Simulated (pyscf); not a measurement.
Concerted two-bond exchange: •As=AsH + H₂ → •As=AsH + H₂

Gas phase, doublet surface, charge 0. Bonds broken: As1–H3, H4–H5. Bonds formed: As2–H4, H3–H5. Single points on ωB97X-D3(BJ)/def2-SVP structures (PySCF, gas phase).

Transition state (Å):

```xyz
5

As     0.5765     1.3564     1.4677
As     1.0652     1.6298    -0.5200
H      0.4239    -1.8830     0.8864
H      0.8695    -1.6318    -0.9278
H      0.6445    -1.7998    -0.0273
```

One imaginary mode, 597i cm⁻¹; descent along it reached the two sides named.

```json
[
 {"bond": "As1–H3", "change": "breaks", "reactant side (Å)": "1.533", "saddle": "3.3", "product side": "3.9"},
 {"bond": "H4–H5", "change": "breaks", "reactant side (Å)": "0.760", "saddle": "0.943", "product side": "2.8"},
 {"bond": "As2–H4", "change": "forms", "reactant side (Å)": "3.8", "saddle": "3.3", "product side": "1.530"},
 {"bond": "H3–H5", "change": "forms", "reactant side (Å)": "2.7", "saddle": "0.944", "product side": "0.760"}
]
```

Electronic energies relative to the separated reactants (kcal/mol):

```
level                   barrier  reaction energy  reverse barrier
----------------------  -------  ---------------  ---------------
ωB97X-D3(BJ)/def2-TZVP     50.2              0.0             50.2
PBE/def2-TZVP              42.9              0.0             42.9
r²SCAN/def2-TZVP           44.8              0.0             44.8
B3LYP-D3(BJ)/def2-TZVP     44.5              0.0             44.5
PBE0-D3(BJ)/def2-TZVP      46.2              0.0             46.2
M06-2X/def2-TZVP           53.9              0.0             53.9
ωB97M-D3(BJ)/def2-TZVP     49.1              0.0             49.1
HF/def2-TZVP               65.9              0.0             65.9
```

The HF row compares unlike states: its •As=AsH is strongly spin-contaminated (⟨S²⟩ 1.35, against 0.75 for a pure doublet), its saddle much less so (0.79). M06-2X shows a milder contamination of the radical (0.93).

With ωB97M-D3(BJ)/def2-TZVP energies and thermal terms (ideal gas, 1 atm, RRHO with modes under 100 cm⁻¹ raised to 100, one conformer, R ln 2 for rigid chiral ones), in kcal/mol:

```tsv
T (K)	ΔH‡	ΔG‡	ΔH	ΔG
298	44.9	50.6	0.0	0.0
600	45.3	56.2	0.0	0.0
900	46.0	61.6	0.0	0.0
1200	46.7	66.6	0.0	0.0
```

One saddle was located; it need not be the lowest between these sides. Elements up to Kr have no core potential and no relativistic terms here.
